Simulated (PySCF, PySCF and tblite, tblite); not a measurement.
# C₂H₆S₂: conformers and averaged spectra, part 2 of 2

PySCF and tblite. Atoms count from 0.

## 12. Averages: properties at PBE0/pcSseg-1 in chloroform

The job: settings as JSON, then the geometry in Å.

```
{"job": {"study": "conf", "smiles": "CSSC", "search": {"seed": 8166, "n_embed": 90, "ff_keep": 14, "window": 4.0, "nmax": 5, "temps": [150, 200, 250, 298.15, 400], "t_ref": 298.15, "order": 0.0005, "geom": true}, "level": {"nmr": {"xc": "PBE0", "basis": "pcSseg-1", "solvent": "chloroform"}, "sp": {"xc": "PBE0", "basis": "def2-TZVP", "solvent": "chloroform"}}, "kind": "conf"}, "charge": 0, "multiplicity": 1}
C      1.870856     0.007501     0.319925
S      0.733986    -0.873859     1.421826
S     -0.844462    -1.310163     0.176075
C     -1.859297     0.186458     0.294277
H      1.433763     0.948420    -0.042734
H      2.762644     0.239202     0.922654
H      2.162349    -0.626499    -0.528559
H     -2.748659     0.003366    -0.328145
H     -2.173842     0.364475     1.331518
H     -1.328456     1.065754    -0.096566
```

Log:

```text
conformer  sym    E(xTB)   E(DFT)   G(298.15 K)  weight  dipole/D
    1     C2      0.000    0.000    0.000   1.0000    2.618

mean shielding (ppm) by class
class atoms           150 K      200 K      250 K   298.15 K      400 K
  0 C  0,3          159.884    159.884    159.884    159.884    159.884
  1 S  1,2          463.384    463.384    463.384    463.384    463.384
  2 H  4,5,6          28.99      28.99      28.99      28.99      28.99
```

It took 6.7 s on 1 thread of AMD EPYC 9B45, shared host. This counts the runs that the step sums up.

Against the first level, at 298 K (shifts, ppm; largest changes first):

```
                atoms  PBE0/pcSseg-1  PBE0/pcSseg-1 in chloroform  change
               S1, S2             41                           32      -9
               C0, C3           24.5                         25.3    +0.8
H4, H5, H6 and 3 more           2.11                         2.26   +0.15
```

Weights: from PBE0/def2-TZVP energies 1: 100 %; from PBE0/def2-TZVP in chloroform energies 1: 100 % (with a dispersion term where the level has one and the same thermal terms, so they don't follow from the SCF energies alone). Times: 9.1 s and 6.7 s.

## 13. Shieldings, conformer 1: PBE0/pcSseg-1 in acetone

The job: settings as JSON, then the geometry in Å.

```
{"job": {"xc": "PBE0", "basis": "pcSseg-1", "solvent": "acetone", "kind": "nmr", "pop": false}, "charge": 0, "multiplicity": 1}
C      1.870856     0.007501     0.319925
S      0.733986    -0.873859     1.421826
S     -0.844462    -1.310163     0.176075
C     -1.859297     0.186458     0.294277
H      1.433763     0.948420    -0.042734
H      2.762644     0.239202     0.922654
H      2.162349    -0.626499    -0.528559
H     -2.748659     0.003366    -0.328145
H     -2.173842     0.364475     1.331518
H     -1.328456     1.065754    -0.096566
```

Log:

```text
coarse grid: 9144 points
cycle   1  E = -875.7494396984  dE =  1.714e-01  |g| = 2.142e-01  |ddm| = 2.833e+00
cycle   2  E = -875.7524808366  dE = -3.041e-03  |g| = 1.892e-01  |ddm| = 3.527e-01
cycle   3  E = -875.7611041650  dE = -8.623e-03  |g| = 3.911e-02  |ddm| = 1.520e-01
cycle   4  E = -875.7615107208  dE = -4.066e-04  |g| = 7.530e-03  |ddm| = 4.878e-02
cycle   5  E = -875.7615233222  dE = -1.260e-05  |g| = 1.441e-03  |ddm| = 1.145e-02
cycle   6  E = -875.7615237256  dE = -4.034e-07  |g| = 4.226e-04  |ddm| = 1.822e-03
final grid: 78144 points
cycle   7  E = -875.7894430643  dE = -1.367e-05  |g| = 7.639e-03  |ddm| = 1.978e-02
cycle   8  E = -875.7894346965  dE =  8.368e-06  |g| = 9.515e-03  |ddm| = 1.352e-02
cycle   9  E = -875.7894572884  dE = -2.259e-05  |g| = 3.203e-04  |ddm| = 7.566e-03
cycle  10  E = -875.7894573144  dE = -2.599e-08  |g| = 3.617e-05  |ddm| = 3.619e-04
cycle  11  E = -875.7894573148  dE = -4.065e-10  |g| = 7.988e-06  |ddm| = 7.398e-05
converged SCF energy = -875.7894573148

GIAO shielding tensors (ppm)
atom      isotropic    diamagn.    paramagn.     s11        s22        s33       span
  0 C      159.842     250.458     -90.616    130.556    162.543    186.428     55.872
  1 S      466.232    1055.784    -589.552    316.072    355.152    727.473    411.400
  2 S      466.353    1055.892    -589.538    316.556    354.805    727.700    411.144
  3 C      159.830     250.581     -90.751    130.505    162.532    186.453     55.947
  4 H       28.590      29.965      -1.375     23.368     27.644     34.758     11.390
  5 H       29.217      27.926       1.291     24.064     25.667     37.920     13.856
  6 H       28.972      29.012      -0.041     24.278     26.861     35.775     11.497
  7 H       29.222      28.257       0.965     24.068     25.670     37.928     13.860
  8 H       28.976      28.700       0.276     24.287     26.863     35.778     11.490
  9 H       28.595      30.063      -1.468     23.373     27.652     34.761     11.388
```

Run time: 3.6 s. Hardware: 1 thread of AMD EPYC 9B45, shared host; peak memory 0.71 GiB.

This run: HOMO -6.91 eV, LUMO -0.37 eV; dipole 2.94 D.

## 14. Single-point energy, conformer 1: PBE0/def2-TZVP in acetone

Changed since step 13:

```diff
@@ -1,2 +1,2 @@
-{"job": {"xc": "PBE0", "basis": "pcSseg-1", "solvent": "acetone", "kind": "nmr", "pop": false}, "charge": 0, "multiplicity": 1}
+{"job": {"xc": "PBE0", "basis": "def2-TZVP", "solvent": "acetone", "kind": "sp"}, "charge": 0, "multiplicity": 1}
 C      1.870856     0.007501     0.319925
```

Log:

```text
coarse grid: 9144 points
cycle   1  E = -875.8857791345  dE =  1.526e-01  |g| = 2.414e-01  |ddm| = 2.311e+00
cycle   2  E = -875.8882859251  dE = -2.507e-03  |g| = 2.150e-01  |ddm| = 3.754e-01
cycle   3  E = -875.8992568765  dE = -1.097e-02  |g| = 4.432e-02  |ddm| = 1.541e-01
cycle   4  E = -875.8997497919  dE = -4.929e-04  |g| = 1.101e-02  |ddm| = 4.375e-02
cycle   5  E = -875.8997795183  dE = -2.973e-05  |g| = 2.401e-03  |ddm| = 1.303e-02
cycle   6  E = -875.8997807472  dE = -1.229e-06  |g| = 7.275e-04  |ddm| = 2.896e-03
final grid: 78144 points
cycle   7  E = -875.8966469989  dE = -2.917e-05  |g| = 8.999e-03  |ddm| = 3.081e-02
cycle   8  E = -875.8966375574  dE =  9.442e-06  |g| = 1.041e-02  |ddm| = 1.177e-02
cycle   9  E = -875.8966629654  dE = -2.541e-05  |g| = 8.495e-04  |ddm| = 6.959e-03
cycle  10  E = -875.8966631352  dE = -1.698e-07  |g| = 8.683e-05  |ddm| = 5.923e-04
cycle  11  E = -875.8966631372  dE = -1.956e-09  |g| = 2.374e-05  |ddm| = 9.722e-05
cycle  12  E = -875.8966631373  dE = -1.332e-10  |g| = 5.774e-06  |ddm| = 2.152e-05
converged SCF energy = -875.8966631373
```

Wall time 3.5 s (1 thread of AMD EPYC 9B45, shared host); peak memory 0.69 GiB.

Key values: HOMO -6.80 eV, LUMO -0.34 eV; dipole 2.84 D.

## 15. Averages: properties at PBE0/pcSseg-1 in acetone

The job: settings as JSON, then the geometry in Å.

```
{"job": {"study": "conf", "smiles": "CSSC", "search": {"seed": 8166, "n_embed": 90, "ff_keep": 14, "window": 4.0, "nmax": 5, "temps": [150, 200, 250, 298.15, 400], "t_ref": 298.15, "order": 0.0005, "geom": true}, "level": {"nmr": {"xc": "PBE0", "basis": "pcSseg-1", "solvent": "acetone"}, "sp": {"xc": "PBE0", "basis": "def2-TZVP", "solvent": "acetone"}}, "kind": "conf"}, "charge": 0, "multiplicity": 1}
C      1.870856     0.007501     0.319925
S      0.733986    -0.873859     1.421826
S     -0.844462    -1.310163     0.176075
C     -1.859297     0.186458     0.294277
H      1.433763     0.948420    -0.042734
H      2.762644     0.239202     0.922654
H      2.162349    -0.626499    -0.528559
H     -2.748659     0.003366    -0.328145
H     -2.173842     0.364475     1.331518
H     -1.328456     1.065754    -0.096566
```

Log:

```text
conformer  sym    E(xTB)   E(DFT)   G(298.15 K)  weight  dipole/D
    1     C2      0.000    0.000    0.000   1.0000    2.837

mean shielding (ppm) by class
class atoms           150 K      200 K      250 K   298.15 K      400 K
  0 C  0,3          159.836    159.836    159.836    159.836    159.836
  1 S  1,2          466.293    466.293    466.293    466.293    466.293
  2 H  4,5,6         28.929     28.929     28.929     28.929     28.929
```

Run time: 7.2 s. Hardware: 1 thread of AMD EPYC 9B45, shared host. This counts the runs that the step sums up.

Against the first level, at 298 K (shifts, ppm; largest changes first):

```
                atoms  PBE0/pcSseg-1  PBE0/pcSseg-1 in acetone  change
               S1, S2             41                        29     -12
               C0, C3           24.5                      25.6    +1.1
H4, H5, H6 and 3 more           2.11                      2.31   +0.21
```

Weights: from PBE0/def2-TZVP energies 1: 100 %; from PBE0/def2-TZVP in acetone energies 1: 100 % (with a dispersion term where the level has one and the same thermal terms, so they don't follow from the SCF energies alone). Times: 9.1 s and 7.2 s.

## 16. Shieldings, conformer 1: PBE0/pcSseg-1 in water

Changed since step 14:

```diff
@@ -1,2 +1,2 @@
-{"job": {"xc": "PBE0", "basis": "def2-TZVP", "solvent": "acetone", "kind": "sp"}, "charge": 0, "multiplicity": 1}
+{"job": {"xc": "PBE0", "basis": "pcSseg-1", "solvent": "water", "kind": "nmr", "pop": false}, "charge": 0, "multiplicity": 1}
 C      1.870856     0.007501     0.319925
```

Log:

```text
coarse grid: 9144 points
cycle   1  E = -875.7498464519  dE =  1.710e-01  |g| = 2.141e-01  |ddm| = 2.833e+00
cycle   2  E = -875.7528342286  dE = -2.988e-03  |g| = 1.895e-01  |ddm| = 3.532e-01
cycle   3  E = -875.7614967414  dE = -8.663e-03  |g| = 3.883e-02  |ddm| = 1.520e-01
cycle   4  E = -875.7618971221  dE = -4.004e-04  |g| = 7.424e-03  |ddm| = 4.830e-02
cycle   5  E = -875.7619092481  dE = -1.213e-05  |g| = 1.423e-03  |ddm| = 1.124e-02
cycle   6  E = -875.7619096391  dE = -3.910e-07  |g| = 4.177e-04  |ddm| = 1.813e-03
final grid: 78144 points
cycle   7  E = -875.7898269605  dE = -1.367e-05  |g| = 7.635e-03  |ddm| = 1.977e-02
cycle   8  E = -875.7898187039  dE =  8.257e-06  |g| = 9.494e-03  |ddm| = 1.350e-02
cycle   9  E = -875.7898411809  dE = -2.248e-05  |g| = 3.136e-04  |ddm| = 7.523e-03
cycle  10  E = -875.7898412057  dE = -2.476e-08  |g| = 3.631e-05  |ddm| = 3.531e-04
cycle  11  E = -875.7898412061  dE = -4.013e-10  |g| = 7.434e-06  |ddm| = 7.339e-05
converged SCF energy = -875.7898412061

GIAO shielding tensors (ppm)
atom      isotropic    diamagn.    paramagn.     s11        s22        s33       span
  0 C      159.826     250.458     -90.632    130.453    162.507    186.517     56.065
  1 S      466.965    1055.813    -588.848    316.663    355.642    728.591    411.928
  2 S      467.097    1055.919    -588.822    317.154    355.309    728.829    411.674
  3 C      159.814     250.578     -90.764    130.403    162.498    186.541     56.139
  4 H       28.564      29.930      -1.366     23.341     27.613     34.739     11.399
  5 H       29.200      27.902       1.298     24.040     25.642     37.918     13.877
  6 H       28.968      29.005      -0.037     24.271     26.856     35.777     11.506
  7 H       29.205      28.233       0.972     24.044     25.645     37.926     13.881
  8 H       28.972      28.694       0.278     24.280     26.857     35.779     11.499
  9 H       28.569      30.028      -1.459     23.345     27.620     34.742     11.397
```

Run time: 3.6 s. Hardware: 1 thread of AMD EPYC 9B45, shared host; peak memory 0.71 GiB.

In short: HOMO -6.92 eV, LUMO -0.38 eV; dipole 2.99 D.

## 17. Single-point energy, conformer 1: PBE0/def2-TZVP in water

Changed since step 16:

```diff
@@ -1,2 +1,2 @@
-{"job": {"xc": "PBE0", "basis": "pcSseg-1", "solvent": "water", "kind": "nmr", "pop": false}, "charge": 0, "multiplicity": 1}
+{"job": {"xc": "PBE0", "basis": "def2-TZVP", "solvent": "water", "kind": "sp"}, "charge": 0, "multiplicity": 1}
 C      1.870856     0.007501     0.319925
```

Log:

```text
coarse grid: 9144 points
cycle   1  E = -875.8861842965  dE =  1.522e-01  |g| = 2.413e-01  |ddm| = 2.311e+00
cycle   2  E = -875.8886367014  dE = -2.452e-03  |g| = 2.151e-01  |ddm| = 3.765e-01
cycle   3  E = -875.8996330827  dE = -1.100e-02  |g| = 4.402e-02  |ddm| = 1.535e-01
cycle   4  E = -875.9001196809  dE = -4.866e-04  |g| = 1.080e-02  |ddm| = 4.350e-02
cycle   5  E = -875.9001481197  dE = -2.844e-05  |g| = 2.380e-03  |ddm| = 1.299e-02
cycle   6  E = -875.9001493289  dE = -1.209e-06  |g| = 7.155e-04  |ddm| = 2.914e-03
final grid: 78144 points
cycle   7  E = -875.8970138133  dE = -2.916e-05  |g| = 9.001e-03  |ddm| = 3.081e-02
cycle   8  E = -875.8970044945  dE =  9.319e-06  |g| = 1.040e-02  |ddm| = 1.177e-02
cycle   9  E = -875.8970297975  dE = -2.530e-05  |g| = 8.376e-04  |ddm| = 6.942e-03
cycle  10  E = -875.8970299618  dE = -1.643e-07  |g| = 8.447e-05  |ddm| = 5.827e-04
cycle  11  E = -875.8970299636  dE = -1.852e-09  |g| = 2.300e-05  |ddm| = 9.571e-05
cycle  12  E = -875.8970299638  dE = -1.241e-10  |g| = 5.336e-06  |ddm| = 2.114e-05
converged SCF energy = -875.8970299638
```

It took 3.2 s on 1 thread of AMD EPYC 9B45, shared host; peak memory 0.69 GiB.

This run: HOMO -6.81 eV, LUMO -0.34 eV; dipole 2.89 D.

## 18. The ensemble: properties at PBE0/pcSseg-1 in water

The job: settings as JSON, then the geometry in Å.

```
{"job": {"study": "conf", "smiles": "CSSC", "search": {"seed": 8166, "n_embed": 90, "ff_keep": 14, "window": 4.0, "nmax": 5, "temps": [150, 200, 250, 298.15, 400], "t_ref": 298.15, "order": 0.0005, "geom": true}, "level": {"nmr": {"xc": "PBE0", "basis": "pcSseg-1", "solvent": "water"}, "sp": {"xc": "PBE0", "basis": "def2-TZVP", "solvent": "water"}}, "kind": "conf"}, "charge": 0, "multiplicity": 1}
C      1.870856     0.007501     0.319925
S      0.733986    -0.873859     1.421826
S     -0.844462    -1.310163     0.176075
C     -1.859297     0.186458     0.294277
H      1.433763     0.948420    -0.042734
H      2.762644     0.239202     0.922654
H      2.162349    -0.626499    -0.528559
H     -2.748659     0.003366    -0.328145
H     -2.173842     0.364475     1.331518
H     -1.328456     1.065754    -0.096566
```

Log:

```text
conformer  sym    E(xTB)   E(DFT)   G(298.15 K)  weight  dipole/D
    1     C2      0.000    0.000    0.000   1.0000    2.895

mean shielding (ppm) by class
class atoms           150 K      200 K      250 K   298.15 K      400 K
  0 C  0,3           159.82     159.82     159.82     159.82     159.82
  1 S  1,2          467.031    467.031    467.031    467.031    467.031
  2 H  4,5,6         28.913     28.913     28.913     28.913     28.913
```

Run time: 7 s. Hardware: 1 thread of AMD EPYC 9B45, shared host. This counts the runs that the step sums up.

Against the first level, at 298 K (shifts, ppm; largest changes first):

```
                atoms  PBE0/pcSseg-1  PBE0/pcSseg-1 in water  change
               S1, S2             41                      28     -12
               C0, C3           24.5                    25.7    +1.2
H4, H5, H6 and 3 more           2.11                    2.33   +0.22
```

Weights: from PBE0/def2-TZVP energies 1: 100 %; from PBE0/def2-TZVP in water energies 1: 100 % (with a dispersion term where the level has one and the same thermal terms, so they don't follow from the SCF energies alone). Times: 9.1 s and 7 s.

## 19. Summary of results

This closing draws on all 2 parts.

| quantity | value |
| --- | --- |
| conformers | 1; the first in weight is no. 1 (C2), 100 % at 298 K |
| root-mean-square dipole | 2.05 D |
| averaged $^{13}$C shifts (PBE0/pcSseg-1) | 24.5 ppm |
| averaged $^{1}$H shifts (PBE0/pcSseg-1) | 2.11 ppm |

The search found one conformer in the window, so the averages are its own values. Going from PBE0/pcSseg-1 to PBE0/pcSseg-1 in cyclohexane moves S1 most, by 5 ppm. Between PBE0/pcSseg-1 and PBE0/pcSseg-1 in chloroform, S1 changes most, by 9 ppm. Going from PBE0/pcSseg-1 to PBE0/pcSseg-1 in acetone moves S1 most, by 12 ppm. Between PBE0/pcSseg-1 and PBE0/pcSseg-1 in water, S1 changes most, by 12 ppm.
